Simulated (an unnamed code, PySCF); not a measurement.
Species: cyclobutene, C4H6 (charge 0, singlet). SMILES: C1=CCC1
Geometry from a B3LYP-D3(BJ)/def2-TZVP (unnamed code) optimisation:
```xyz
10

C     -0.0017    -0.6657     0.8139
C     -0.0072     0.6693     0.8108
C      0.0071    -0.7863    -0.6967
C      0.0006     0.7832    -0.7003
H     -0.0030    -1.4081     1.6015
H     -0.0146     1.4154     1.5951
H     -0.8760    -1.2487    -1.1428
H      0.8987    -1.2414    -1.1331
H      0.8885     1.2436    -1.1388
H     -0.8862     1.2362    -1.1485
```
Charge 0, spin multiplicity 1.

Property: atomisation energy (electronic, to ground-state atoms), in eV. Correlated levels leave the core frozen unless marked. Open shells are spin-unrestricted. Spin-orbit coupling is left out. Non-relativistic. The coupled-cluster limit lacks core correlation, which all-electron functionals hold. Basis-set limits of correlation are two-point, X^-3; Hartree-Fock from the larger set. [CCSD(T)-MP2]/basis is that difference in the basis named.

```
level                                                     program  atomisation energy (eV)  minus last row
-------------------------------------------------  --------------  -----------------------  --------------
HF/STO-3G                                                 unnamed                    39.36           -3.97
HF/6-31G*                                                 unnamed                    32.28          -11.05
BLYP/def2-TZVPD                                           unnamed                    42.83           -0.50
r2SCAN/def2-TZVPD                                         unnamed                    43.41            0.08
r2SCAN-D3(BJ)/def2-TZVPD                          unnamed + dftd3                    43.45            0.12
TPSSh-D3(BJ)/def2-TZVPD                             PySCF + dftd3                    43.68            0.35
PBE-QIDH/def2-TZVPD                                       unnamed                    43.32           -0.01
MP2/STO-3G                                                unnamed                    44.39            1.06
CCSD/STO-3G                                               unnamed                    44.96            1.63
RI-MP2/CBS(cc-pVTZ,cc-pVQZ)+[CCSD(T)-MP2]/cc-pVTZ         unnamed                    43.33            0.00
```
